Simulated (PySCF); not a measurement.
Delta-SCF ions had no search for a lower state. Excitations are Tamm–Dancoff values on a coarser integration grid. The basis has no diffuse functions, so Rydberg states are missing or too high.

**C$_{4}$H$_{6}$, SMILES `C1(C=C1)C` (charge 0, multiplicity 1)**

Method: PBE-D3(BJ)/def2-TZVP // B3LYP-D3(BJ)/def2-TZVP (PySCF).

```yaml
HOMO: -6.08 eV
dipole_moment: 0.35 D
HOMO–LUMO gap: 5.13 eV
LUMO: -0.95 eV
S1 excitation (TDA): 5.87 eV
S1 oscillator strength: 0.004
brightest of the four lowest singlets (TDA): 7.28 eV
T1 excitation (TDA): 4.20 eV
S1–T1 gap (TDA): 1.68 eV
vertical ionisation energy (Delta-SCF): 9.45 eV
total_energy: -155.7835 Ha
cost: roughly 90 core-seconds
```

```xyz
10

C     -1.2411    -0.3034    -0.1686
C      0.0926    -0.0714     0.5113
C      1.0672     0.9632     0.0204
C      1.3980    -0.2615    -0.2106
H     -1.1756    -0.0843    -1.2363
H     -2.0193     0.3337     0.2610
H     -1.5670    -1.3412    -0.0549
H      0.0711    -0.2793     1.5827
H      1.2844     2.0129    -0.0713
H      2.0897    -0.9687    -0.6337
```
Charge 0, spin multiplicity 1.
